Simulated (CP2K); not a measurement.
# H3NO (hydroxylamine): Pade/SZV-MOLOPT-SR-GTH (core potential)

Aim: the vertical ionisation energy of H3NO (hydroxylamine) at Pade/SZV-MOLOPT-SR-GTH (core potential), from 2 runs. 

The results are computed with CP2K 2026.2.

1 further run of the same task is left out (set aside as unsound or not needed).

## 1. The molecule

H3NO has 5 atoms, charge 0, and is taken as a singlet. SMILES: `NO`. The shape is that of a PBE0-D4/def2-TZVP optimisation. This is one conformer, not always the lowest.

Bond lengths: N1–O2 1.422 Å, N1–H3 1.016 Å, N1–H4 1.016 Å, O2–H5 0.960 Å. Angles: N1–O2–H5 102.8°, O2–N1–H3 104.5°, O2–N1–H4 104.5°, H3–N1–H4 106.0°.

## 2. The energy at Pade/SZV-MOLOPT-SR-GTH (core potential)

The input, calc.inp:

```
&FORCE_EVAL
    METHOD Quickstep
    &DFT
        BASIS_SET_FILE_NAME BASIS_MOLOPT
        POTENTIAL_FILE_NAME GTH_POTENTIALS
        CHARGE 0
        MULTIPLICITY 1
        &QS
            METHOD GPW
            EPS_DEFAULT 1.0E-10
        &END QS
        &MGRID
            CUTOFF 400
            REL_CUTOFF 50
            NGRIDS 4
        &END MGRID
        &POISSON
            PERIODIC NONE
            POISSON_SOLVER MULTIPOLE
        &END POISSON
        &SCF
            SCF_GUESS ATOMIC
            EPS_SCF 1.0E-06
            MAX_SCF 50
            &OT ON
                MINIMIZER DIIS
                PRECONDITIONER FULL_ALL
            &END OT
            &OUTER_SCF
                EPS_SCF 1.0E-06
                MAX_SCF 8
            &END OUTER_SCF
        &END SCF
        &XC
            &XC_FUNCTIONAL PADE
            &END XC_FUNCTIONAL
        &END XC
        &PRINT
            &MOMENTS
                PERIODIC F
                REFERENCE COM
                MAX_MOMENT 1
            &END MOMENTS
            &MO_CUBES
                NLUMO 5
                NHOMO -1
                WRITE_CUBE F
            &END MO_CUBES
            &HIRSHFELD OFF
            &END HIRSHFELD
        &END PRINT
    &END DFT
    &SUBSYS
        &CELL
            ABC [angstrom] 9.2 9.2 8
            PERIODIC NONE
        &END CELL
        &COORD
            N     -0.165120    -0.361290    -0.321170
            O      0.364460     0.666040     0.508060
            H     -0.162690    -1.190020     0.266770
            H     -1.141650    -0.109840    -0.446210
            H      1.105010     0.995100    -0.007440
        &END COORD
        &TOPOLOGY
            &CENTER_COORDINATES
            &END CENTER_COORDINATES
        &END TOPOLOGY
        &KIND N
            BASIS_SET SZV-MOLOPT-SR-GTH-q5
            POTENTIAL GTH-PADE-q5
        &END KIND
        &KIND O
            BASIS_SET SZV-MOLOPT-SR-GTH-q6
            POTENTIAL GTH-PADE-q6
        &END KIND
        &KIND H
            BASIS_SET SZV-MOLOPT-SR-GTH-q1
            POTENTIAL GTH-PADE-q1
        &END KIND
    &END SUBSYS
&END FORCE_EVAL

&GLOBAL
    PROJECT_NAME calc
    RUN_TYPE ENERGY
    PRINT_LEVEL MEDIUM
&END GLOBAL
```

Started as:

```sh
$ OMP_NUM_THREADS=1 cp2k.psmp -i calc.inp > calc.out 2>&1
```

Log:

```text
CP2K| version string:                                       CP2K version 2026.2
[...]
 GLOBAL| Method name                                                        CP2K
[...]
 GLOBAL| Run type                                                         ENERGY
[...]
 DFT| Spin restricted Kohn-Sham (RKS) calculation                            RKS
 DFT| Multiplicity                                                             1
[...]
 DFT| Charge                                                                   0
[...]
 FUNCTIONAL| PADE:
 QS| Method:                                                                 GPW
[...]
 QS| Density cutoff [a.u.]:                                                200.0
[...]
 QS| Relative density cutoff [a.u.]:                                        25.0
[...]
                             - Atoms:                                          5
[...]
                             - Spherical basis functions:                     11
[...]
 Number of electrons:                                                         14
[...]
     1 OT DIIS     0.15E+00    0.2     0.54952893       -25.8730464655 -2.59E+01
[...]
    24 OT DIIS     0.15E+00    0.2     0.00000047       -27.4983626756 -2.16E-12
  *** SCF run converged in    24 steps ***
[...]
  Overlap energy of the core charge distribution:               0.00000028549890
  Self energy of the core charge distribution:                -69.63090365947025
  Core Hamiltonian energy:                                     20.94217432668184
  Hartree energy:                                              28.20303185088036
  Exchange-correlation energy:                                 -7.01266547920887
  Total energy:                                               -27.49836267561802
[...]
                     Mulliken Population Analysis
 #  Atom  Element  Kind  Atomic population                           Net charge
       1     N        1          5.407605                             -0.407605
       2     O        2          6.515692                             -0.515692
       3     H        3          0.731703                              0.268297
       4     H        3          0.731855                              0.268145
       5     H        3          0.613144                              0.386856
 # Total charge                             14.000000                 -0.000000
[...]
  Dipole moment [Debye]
    X= -0.3525143E+00 Y= -0.5937054E+00 Z= -0.4092517E+00  Total=      0.8026452
[...]
 HOMO - LUMO gap [eV] :    7.475165
 ENERGY| Total FORCE_EVAL ( QS ) energy [hartree]            -27.498362675618019
[...]
```

Wall time 6.6 s (1 thread of Arm Neoverse V2, shared host); peak memory 0.58 GiB.

## 3. The doublet cation

The input, qs.inp:

```
&global
    project_name qs
    run_type ENERGY
    print_level MEDIUM
&end global

&force_eval
    method QS
    &dft
        basis_set_file_name BASIS_MOLOPT
        potential_file_name GTH_POTENTIALS
        charge 1
        multiplicity 2
        uks T
        &qs
            method GPW
            eps_default 1.0E-10
        &end qs
        # plane-wave cutoff in Ry
        &mgrid
            cutoff 400
            rel_cutoff 50
            ngrids 4
        &end mgrid
        &poisson
            periodic NONE
            poisson_solver MULTIPOLE
        &end poisson
        &scf
            scf_guess ATOMIC
            eps_scf 1.0E-06
            max_scf 40
            &ot ON
                minimizer DIIS
                preconditioner FULL_ALL
            &end ot
            &outer_scf
                eps_scf 1.0E-06
                max_scf 5
            &end outer_scf
        &end scf
        &xc
            &xc_functional PADE
            &end xc_functional
        &end xc
        # extra output
        &print
            &moments
                periodic F
                reference COM
                max_moment 1
            &end moments
            &mo_cubes
                nlumo 3
                nhomo -1
                write_cube F
            &end mo_cubes
            &hirshfeld OFF
            &end hirshfeld
        &end print
    &end dft
    &subsys
        # box in angstrom
        &cell
            abc [angstrom] 9.2 9.2 8
            periodic NONE
        &end cell
        &coord
            N     -0.165120    -0.361290    -0.321170
            O      0.364460     0.666040     0.508060
            H     -0.162690    -1.190020     0.266770
            H     -1.141650    -0.109840    -0.446210
            H      1.105010     0.995100    -0.007440
        &end coord
        &topology
            &center_coordinates
            &end center_coordinates
        &end topology
        &kind N
            basis_set SZV-MOLOPT-SR-GTH-q5
            potential GTH-PADE-q5
        &end kind
        &kind O
            basis_set SZV-MOLOPT-SR-GTH-q6
            potential GTH-PADE-q6
        &end kind
        &kind H
            basis_set SZV-MOLOPT-SR-GTH-q1
            potential GTH-PADE-q1
        &end kind
    &end subsys
&end force_eval
```

Started as:

```sh
$ OMP_NUM_THREADS=1 cp2k.psmp -i qs.inp > qs.out 2>&1
```

Log:

```text
CP2K| version string:                                       CP2K version 2026.2
[...]
 GLOBAL| Method name                                                        CP2K
[...]
 GLOBAL| Run type                                                         ENERGY
[...]
 DFT| Spin unrestricted (spin-polarized) Kohn-Sham calculation               UKS
 DFT| Multiplicity                                                             2
[...]
 DFT| Charge                                                                   1
[...]
 FUNCTIONAL| PADE:
 QS| Method:                                                                 GPW
[...]
 QS| Density cutoff [a.u.]:                                                200.0
[...]
 QS| Relative density cutoff [a.u.]:                                        25.0
[...]
                             - Atoms:                                          5
[...]
                             - Spherical basis functions:                     11
[...]
 Number of electrons:                                                          7
[...]
     1 OT DIIS     0.15E+00    0.4     0.30515077       -25.4446354938 -2.54E+01
[...]
     5 OT DIIS     0.15E+00    0.5     0.00000022       -27.1269416832 -1.34E-10
  *** SCF run converged in     5 steps ***
[...]
  Overlap energy of the core charge distribution:               0.00000028549890
  Self energy of the core charge distribution:                -69.63090365947025
  Core Hamiltonian energy:                                     19.56239565826757
  Hartree energy:                                              29.39619468486596
  Exchange-correlation energy:                                 -6.45462865233348
  Total energy:                                               -27.12694168317130
[...]
                     Mulliken Population Analysis
 #  Atom  Element  Kind  Atomic population (alpha,beta) Net charge  Spin moment
       1     N        1         2.930711     2.172920    -0.103631     0.757790
       2     O        2         3.278166     3.015024    -0.293191     0.263142
       3     H        3         0.273040     0.291593     0.435368    -0.018553
       4     H        3         0.273067     0.291582     0.435351    -0.018515
       5     H        3         0.245016     0.228881     0.526103     0.016135
 # Total charge and spin        7.000000     6.000000     1.000000     1.000000
[...]
  Dipole moment [Debye]
    X= -0.6448989E+00 Y= -0.1504171E+01 Z= -0.1385679E+01  Total=      2.1444187
[...]
 HOMO - LUMO gap [eV] :    0.584348
 ENERGY| Total FORCE_EVAL ( QS ) energy [hartree]            -27.126941683171296
[...]
```

It took 23 s on 1 thread of Arm Neoverse V2, shared host; peak memory 0.63 GiB.

## 4. Summary of results

At Pade/SZV-MOLOPT-SR-GTH (core potential):

```
                                          quantity         value
                        singlet H3NO: total energy  -27.49836 Eh
                       singlet H3NO: dipole moment        0.80 D
                         singlet H3NO: HOMO energy      -4.08 eV
                         singlet H3NO: LUMO energy       3.40 eV
                       singlet H3NO: HOMO–LUMO gap       7.48 eV
                      doublet cation: total energy  -27.12694 Eh
doublet cation: HOMO energy (highest over α and β)     -16.53 eV
 doublet cation: LUMO energy (lowest over α and β)     -15.95 eV
                              doublet cation: ⟨S²⟩         0.751
vertical ionisation energy (to the doublet cation)     10.107 eV
```

Removing an electron at fixed nuclei costs 10.11 eV (975 kJ/mol). The negative HOMO energy of the first species, 4.08 eV, lies 6.03 eV below that difference. In a minimal basis such a difference can be off by several eV, whatever the method.
